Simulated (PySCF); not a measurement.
PySCF input:

```python
from pyscf import gto, scf, dft

mol = gto.M(
    atom='''
    C     0.00214948    0.86797098    0.00149051
    C     0.75058129   -0.43583539   -0.00746307
    C    -0.75273077   -0.43213559    0.00597256
    H     0.01171755    1.45362880    0.91078734
    H    -0.00451006    1.45678848   -0.90578946
    H     1.25028356   -0.72912596   -0.92080071
    H     1.26651116   -0.73228564    0.89577609
    H    -1.25388730   -0.72608269    0.91830178
    H    -1.27011491   -0.72292301   -0.89827503
    ''',
    basis='def2-tzvpd',
    charge=0,
    spin=2,
    verbose=4,
)

mf = dft.UKS(mol, xc='m062x').density_fit(auxbasis='def2-universal-jkfit')
mf.grids.level = 4
mf.conv_tol = 1e-9
mf.max_cycle = 100
mf.max_memory = 1500
mf.kernel()
if not mf.converged:
    mf = mf.newton()
    mf.kernel(mf.make_rdm1())
for _ in range(2):
    mo, _, stable, _ = mf.stability(return_status=True)
    if stable:
        break
    mf.kernel(mf.make_rdm1(mo, mf.mo_occ))
mf.analyze()
```

Q: Which total energy does the run end on?

A: -117.58462 Eh (M06-2X/def2-TZVPD).

This state (charge 0, triplet) is run at the relaxed geometry of the species with charge 0 and multiplicity 1, and is a spin state other than that species' own.
